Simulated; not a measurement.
**Nudged elastic band run: BFH₅N**

input.yaml

```yaml
crystal:
  periodic: [false, false, false]
  atoms:
    - { symbol: B, position_ang: [0.023212, -0.134946, 0.161439] }
    - { symbol: F, position_ang: [0.235642, 0.677106, 1.296666] }
    - { symbol: H, position_ang: [0.943848, -0.123399, -0.640801] }
    - { symbol: H, position_ang: [-1.091289, -0.030012, -0.326767] }
    - { symbol: "N", position_ang: [0.04855, -1.679057, 0.7922] }
    - { symbol: H, position_ang: [-0.11525, -2.387049, 0.067864] }
    - { symbol: H, position_ang: [0.954225, -1.876826, 1.234327] }
    - { symbol: H, position_ang: [-0.675339, -1.785317, 1.513072] }
basis:
  gaussian: { orbitals: def2-mTZVP }
hamiltonian:
  xc: pbe
  dispersion: d4
neb:
  order_check: false
  images: 7
  f_tol: 0.03
  max_iterations: 60
  final_atoms:
    - { symbol: B, position_ang: [0.08433941, -0.56446759, -0.55251778] }
    - { symbol: F, position_ang: [-0.33175953, -0.18664308, 2.80138717] }
    - { symbol: H, position_ang: [1.07431446, 0.05465422, -0.82221511] }
    - { symbol: H, position_ang: [-0.98733774, -0.33019508, -1.0349327] }
    - { symbol: "N", position_ang: [0.17474651, -1.58449138, 0.4167057] }
    - { symbol: H, position_ang: [-0.58721355, -2.23974053, 0.5921771] }
    - { symbol: H, position_ang: [1.06975306, -1.93045836, 0.76310617] }
    - { symbol: H, position_ang: [-0.17324359, -0.5581582, 1.93428945] }
  initial_path:
    images:
      - { positions_ang: [[0.023212, -0.134946, 0.161439], [0.235642, 0.677106, 1.296666], [0.943848, -0.123399, -0.640801], [-1.091289, -0.030012, -0.326767], [0.04855, -1.679057, 0.7922], [-0.11525, -2.387049, 0.067864], [0.954225, -1.876826, 1.234327], [-0.675339, -1.785317, 1.513072]] }
      - { positions_ang: [[0.00398715, -0.10493455, 0.11631376], [0.17429954, 0.51391545, 1.38497401], [0.9478361, -0.08862397, -0.64106252], [-1.09309168, -0.04087545, -0.3914592], [0.06536876, -1.69669817, 0.74438173], [-0.18205529, -2.42567843, 0.07663394], [0.89350973, -1.89553919, 1.2893278], [-0.4862553, -1.60106569, 1.51889048]] }
      - { positions_ang: [[-0.01523771, -0.0749231, 0.07118851], [0.11295709, 0.3507249, 1.47328201], [0.95182419, -0.05384893, -0.64132404], [-1.09489436, -0.0517389, -0.45615139], [0.08218751, -1.71433935, 0.69656347], [-0.24886058, -2.46430785, 0.08540387], [0.83279445, -1.91425238, 1.34432859], [-0.2971716, -1.41681439, 1.52470897]] }
      - { positions_ang: [[-0.03446256, -0.04491164, 0.02606327], [0.05161463, 0.18753434, 1.56159002], [0.95581229, -0.0190739, -0.64158555], [-1.09669703, -0.06260235, -0.52084359], [0.09900627, -1.73198052, 0.6487452], [-0.31566587, -2.50293728, 0.09417381], [0.77207918, -1.93296558, 1.39932939], [-0.10808791, -1.23256308, 1.53052745]] }
      - { positions_ang: [[-0.05368741, -0.01490019, -0.01906197], [-0.00972783, 0.02434379, 1.64989802], [0.95980039, 0.01570113, -0.64184707], [-1.09849971, -0.07346579, -0.58553579], [0.11582502, -1.74962169, 0.60092694], [-0.38247116, -2.54156671, 0.10294374], [0.7113639, -1.95167877, 1.45433019], [0.08099579, -1.04831178, 1.53634593]] }
      - { positions_ang: [[-0.01918071, -0.15229204, -0.15242592], [-0.09023575, -0.02840293, 1.93777031], [0.98842891, 0.0254394, -0.68693908], [-1.07070922, -0.13764812, -0.69788501], [0.13055539, -1.70833911, 0.55487163], [-0.43365676, -2.46611016, 0.22525208], [0.80096119, -1.94637367, 1.28152418], [0.01743595, -0.92577338, 1.63583181]] }
      - { positions_ang: [[0.015326, -0.28968389, -0.28578988], [-0.17074368, -0.08114964, 2.2256426], [1.01705742, 0.03517768, -0.73203109], [-1.04291873, -0.20183044, -0.81023424], [0.14528576, -1.66705654, 0.50881632], [-0.48484236, -2.39065362, 0.34756042], [0.89055848, -1.94106856, 1.10871818], [-0.0461239, -0.80323499, 1.73531769]] }
      - { positions_ang: [[0.0498327, -0.42707574, -0.41915383], [-0.25125161, -0.13389636, 2.51351488], [1.04568594, 0.04491595, -0.7771231], [-1.01512824, -0.26601276, -0.92258347], [0.16001614, -1.62577396, 0.46276101], [-0.53602796, -2.31519707, 0.46986876], [0.98015577, -1.93576346, 0.93591218], [-0.10968375, -0.6806966, 1.83480357]] }
      - { positions_ang: [[0.08433941, -0.56446759, -0.55251778], [-0.33175953, -0.18664308, 2.80138717], [1.07431446, 0.05465422, -0.82221511], [-0.98733774, -0.33019508, -1.0349327], [0.17474651, -1.58449138, 0.4167057], [-0.58721355, -2.23974053, 0.5921771], [1.06975306, -1.93045836, 0.76310617], [-0.17324359, -0.5581582, 1.93428945]] }
```

Command:

```bash
$ dft run input.yaml --threads 1 --pin off --max-ram 2048MiB --backend cpu --events-out ev --progress --plain --runs-dir out
```

Output, in part (warnings, iteration lines, the closing report on the highest movable image, with atoms numbered from 0):

```
NEB end point (image 0): max|allowed force component| = 1.046e-2 eV/Å (the criterion of neb.relax_end_points is 1.000e-2)
NEB end point (image 8): max|allowed force component| = 2.877e-2 eV/Å (the criterion of neb.relax_end_points is 1.000e-2)
NEB iter   1: max|band force component| = 5.767e0 eV/Å  barrier→ = 4.7784 eV  barrier← = 3.8752 eV  Δτ_max = 0.1935 Å  (226 SCF iters)
NEB iter   2: max|band force component| = 2.949e0 eV/Å  barrier→ = 2.7703 eV  barrier← = 1.8671 eV  Δτ_max = 0.2000 Å  (238 SCF iters)
NEB iter   3: max|band force component| = 1.562e0 eV/Å  barrier→ = 1.7698 eV  barrier← = 0.8666 eV  Δτ_max = 0.1974 Å  (210 SCF iters)
NEB iter   4: max|band force component| = 1.036e0 eV/Å  barrier→ = 1.4384 eV  barrier← = 0.5352 eV  Δτ_max = 0.1958 Å  (196 SCF iters)
NEB iter   5: max|band force component| = 6.965e-1 eV/Å  barrier→ = 1.3153 eV  barrier← = 0.4121 eV  Δτ_max = 0.1629 Å  (212 SCF iters)
NEB iter   6: max|band force component| = 7.892e-1 eV/Å  barrier→ = 1.2597 eV  barrier← = 0.3565 eV  CI = image 5  Δτ_max = 0.2000 Å  (198 SCF iters)
NEB iter   7: max|band force component| = 1.255e0 eV/Å  barrier→ = 1.4224 eV  barrier← = 0.5192 eV  CI = image 5  Δτ_max = 0.1007 Å  (218 SCF iters)
NEB iter   8: max|band force component| = 1.448e0 eV/Å  barrier→ = 1.4056 eV  barrier← = 0.5024 eV  CI = image 5  Δτ_max = 0.0980 Å  (204 SCF iters)
NEB iter   9: max|band force component| = 7.292e-1 eV/Å  barrier→ = 1.4011 eV  barrier← = 0.4979 eV  CI = image 5  Δτ_max = 0.0894 Å  (209 SCF iters)
NEB iter  10: max|band force component| = 6.166e-1 eV/Å  barrier→ = 1.4000 eV  barrier← = 0.4968 eV  CI = image 5  Δτ_max = 0.0418 Å  (194 SCF iters)
NEB iter  11: max|band force component| = 1.579e-1 eV/Å  barrier→ = 1.4000 eV  barrier← = 0.4968 eV  CI = image 5  Δτ_max = 0.0296 Å  (190 SCF iters)
NEB iter  12: max|band force component| = 7.008e-2 eV/Å  barrier→ = 1.3999 eV  barrier← = 0.4967 eV  CI = image 5  Δτ_max = 0.1003 Å  (183 SCF iters)
NEB iter  13: max|band force component| = 8.724e-2 eV/Å  barrier→ = 1.3999 eV  barrier← = 0.4967 eV  CI = image 5  Δτ_max = 0.0487 Å  (188 SCF iters)
NEB iter  14: max|band force component| = 8.706e-2 eV/Å  barrier→ = 1.3998 eV  barrier← = 0.4966 eV  CI = image 5  Δτ_max = 0.0032 Å  (175 SCF iters)
NEB iter  15: max|band force component| = 3.862e-2 eV/Å  barrier→ = 1.3998 eV  barrier← = 0.4966 eV  CI = image 5  Δτ_max = 0.0030 Å  (137 SCF iters)
NEB iter  16: max|band force component| = 2.065e-2 eV/Å  barrier→ = 1.3998 eV  barrier← = 0.4966 eV  CI = image 5  Δτ_max = 0.0000 Å  (313 SCF iters)
Total energy: -4961.15476855 eV, -182.3190749527 hartree
Atom 0 at     0.032865    -0.395949    -0.040732 Å, force    -0.000469     0.000018     0.000031 eV/Å
Atom 1 at    -0.281839     0.264813     1.654468 Å, force     0.000032    -0.000029     0.000013 eV/Å
Atom 2 at     1.058409     0.143083    -0.344864 Å, force     0.000102    -0.000099     0.000016 eV/Å
Atom 3 at    -0.997224    -0.164498    -0.606562 Å, force     0.000188     0.000010    -0.000081 eV/Å
Atom 4 at     0.149439    -1.745096     0.628558 Å, force     0.000467    -0.000376    -0.000271 eV/Å
Atom 5 at    -0.581491    -2.436596     0.462801 Å, force    -0.000234     0.000249     0.000164 eV/Å
Atom 6 at     1.065930    -2.190066     0.672763 Å, force     0.000134     0.000131    -0.000096 eV/Å
Atom 7 at    -0.122491    -0.815191     1.671569 Å, force    -0.000220     0.000097     0.000223 eV/Å
Dipole moment:     0.109437    -0.720631    -0.012710 e Å
```

The run converged. A vibrational analysis at the climbing image gives one clearly imaginary mode, 661i cm⁻¹: a first-order saddle point. The orbitals stay closed-shell, which can raise the energy where a bond breaks towards radicals; this wasn't checked here.

Final band (atoms are numbered from 1 in the order of the input):

| image | path coordinate (Å) | energy (eV) | B1–F2 (Å) | N5–H8 (Å) | F2–H8 (Å) |
| --- | --- | --- | --- | --- | --- |
| 0 | 0.00 | 0.00 | 1.41 | 1.03 | 2.63 |
| 1 | 0.46 | 0.02 | 1.41 | 1.03 | 2.47 |
| 2 | 0.92 | 0.07 | 1.41 | 1.03 | 2.35 |
| 3 | 1.39 | 0.11 | 1.42 | 1.03 | 2.12 |
| 4 | 1.85 | 0.64 | 1.54 | 1.09 | 1.54 |
| 5 | 2.31 | 1.40 | 1.85 | 1.42 | 1.09 |
| 6 | 2.90 | 1.06 | 2.51 | 1.80 | 0.96 |
| 7 | 3.50 | 0.93 | 3.04 | 1.89 | 0.96 |
| 8 | 4.09 | 0.90 | 3.40 | 1.86 | 0.96 |

Time of the run: 2.5 min on 1 thread of Arm Neoverse V2, with other jobs on the host, peak memory 0.11 GiB.
